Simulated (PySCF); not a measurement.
Isomers of C5H7F, mass 86.053 u with the commonest isotopes. Computed with PySCF, PBE0-D3(BJ)/def2-SVP geometry optimisation, gas phase. One conformer each, none proved a minimum here; rigid rotors.

**Question.** Order these by rotational constant B, largest first.
A. `[F:1][C@H:2]1[CH:3]=[CH:4][CH2:5][CH2:6]1` with F1–C2–C3–C4 103°, C3–C4–C5–C6 12°, C4–C5–C6–C2 -20°, F1–C2–C6–C5 -96°
B. `[CH2:1]=[C:2]=[C:3]([CH3:4])[CH2:5][F:6]` with C2–C3–C5–F6 -127°
C. `[CH2:1]=[CH:2]/[CH:3]=[C:4](\[CH3:5])[F:6]` with C1–C2–C3–C4 180°
D. HC≡CCF(CH3)2 (`C#CC(C)(C)F`)
E. `C/C=C1\C[C@H]1F`
F. `C[C@@]12C[C@@H]1[C@H]2F`
G. `[F:1][CH:2]=[C:3]1[CH2:4][CH2:5][CH2:6]1` with C2–C3–C4–C5 162°, C3–C4–C5–C6 11°, C4–C5–C6–C3 -11°, C2–C3–C6–C5 -162°

**Answer.** F (3728 MHz), A (3552 MHz), D (2765 MHz), G (2309 MHz), B (2218 MHz), E (1978 MHz), C (1926 MHz).

**Question.** Order these by dipole moment, largest first.
A. `[F:1][C@H:2]1[CH:3]=[CH:4][CH2:5][CH2:6]1` with F1–C2–C3–C4 103°, C3–C4–C5–C6 12°, C4–C5–C6–C2 -20°, F1–C2–C6–C5 -96°
B. `[CH2:1]=[C:2]=[C:3]([CH3:4])[CH2:5][F:6]` with C2–C3–C5–F6 -127°
C. `[CH2:1]=[CH:2]/[CH:3]=[C:4](\[CH3:5])[F:6]` with C1–C2–C3–C4 180°

**Answer.** A (1.87 D), B (1.52 D), C (1.39 D).

**Question.** Order these by rotational constant C, largest first.
A. `C1[C@H]2[C@@]1([C@@H]2F)C`
B. `[CH2:1]=[C:2]=[C:3]([CH3:4])[CH2:5][F:6]` with C2–C3–C5–F6 -127°
C. `[CH2:1]=[CH:2]/[CH:3]=[C:4](\[CH3:5])[F:6]` with C1–C2–C3–C4 180°
D. `[F:1][CH:2]=[C:3]1[CH2:4][CH2:5][CH2:6]1` with C2–C3–C4–C5 162°, C3–C4–C5–C6 11°, C4–C5–C6–C3 -11°, C2–C3–C6–C5 -162°
E. `F[C@@H]1C[C@@H]2C[C@@H]21`
F. `[F:1][C@H:2]1[CH:3]=[CH:4][CH2:5][CH2:6]1` with F1–C2–C3–C4 103°, C3–C4–C5–C6 12°, C4–C5–C6–C2 -20°, F1–C2–C6–C5 -96°

**Answer.** E (2961 MHz), F (2725 MHz), A (2551 MHz), D (1928 MHz), B (1767 MHz), C (1582 MHz).

```csv
SMILES,point group,Ia (u·Å²),Ib (u·Å²),Ic (u·Å²),κ,μa (D),μb (D),μc (D)
F[C@H]1C=CCC1,C1,82.87,142.26,185.44,-0.51,1.62,0.18,0.92
F[C@@H]1C[C@@H]2C[C@@H]21,C1,76.99,141.86,170.66,-0.67,1.48,0.73,0.90
C=C=C(C)CF,C1,82.59,227.90,286.09,-0.79,1.14,0.20,0.99
C[C@@]12C[C@@H]1[C@H]2F,C1,93.56,135.57,198.10,-0.17,1.45,0.11,0.14
C#CC(C)(C)F,Cs,104.23,182.79,187.55,-0.93,0.21,0.00,1.82
FC=C1CCC1,C1,54.97,218.90,262.10,-0.90,1.42,0.74,0.00
C/C=C1\C[C@H]1F,C1,56.05,255.48,286.06,-0.94,1.55,0.81,0.70
C=C/C=C(\C)F,near Cs,60.08,262.45,319.36,-0.90,0.17,1.38,0.00
```

Run times: 8 timed runs behind this (PBE0-D3(BJ)/def2-SVP geometry optimisation; inputs of 13 atoms) needed 16 to 94 s of wall time each (median 26 s), on one thread of Arm Neoverse V2 or Intel Xeon 6975P-C (where recorded). Some hosts were shared with other jobs.
